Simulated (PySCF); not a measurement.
All of these have the formula C3H7P. Level of theory: TDDFT CAM-B3LYP/def2-SVPD, vertical, gas phase, core orbitals frozen in the response in PySCF. Geometries: GFN2-xTB; one conformer of each isolated species. Triplets are in the Tamm–Dancoff approximation.

A. `C=C(C)P`
B. `C=CPC`
C. `CC(C)=P`

Lowest singlet levels (six at most, fewer where fewer were computed) with oscillator strengths:

1. 251 nm (f 0.008); 231 nm (f 0.299); 199 nm (f 0.005); 182 nm (f 0.001); 176 nm (f 0.001); 168 nm (f 0.080); T1 2.74 eV
2. 203 nm (f 0.111); 190 nm (f 0.116); 181 nm (f 0.026); 177 nm (f 0.040); 167 nm (f 0.171); 163 nm (f 0.076); T1 4.20 eV
3. 214 nm (f 0.192); 197 nm (f 0.052); 188 nm (f 0.009); 172 nm (f 0.034); 169 nm (f 0.031); 168 nm (f 0.106); T1 4.09 eV

Task: Which spectrum belongs to which structure?

Result: 1 = C, 2 = A, 3 = B.
- A: S1 at 6.11 eV, HOMO→LUMO (87%); Löwdin shares by element: HOMO carbon 44% or more, phosphorus 38%, hydrogen 6% or more; LUMO carbon 44% or more, phosphorus 16%, hydrogen 8% or more (atoms not listed hold the other 31%); HOMO -8.15 and LUMO 1.06 eV.
- B: S1 at 5.78 eV, HOMO→LUMO (93%); Löwdin shares by element: HOMO phosphorus 49%, carbon 40%; LUMO carbon 65%, phosphorus 13% (atoms not listed hold the other 22%); HOMO -7.91 and LUMO 0.89 eV.
- C: S1 at 4.95 eV, HOMO-1→LUMO (98%); Löwdin shares by element: HOMO carbon 49%, phosphorus 40%; LUMO phosphorus 42%, carbon 38% or more, hydrogen 7% or more; HOMO -8.12 and LUMO -0.16 eV; point group Cs.

Time and hardware: 3 timed runs behind this (TDDFT CAM-B3LYP/def2-SVPD; inputs of 11 atoms) took 8.2 to 20 s of wall time each, on one thread of Arm Neoverse V2 (where recorded). Some hosts were shared, so the times are rough.
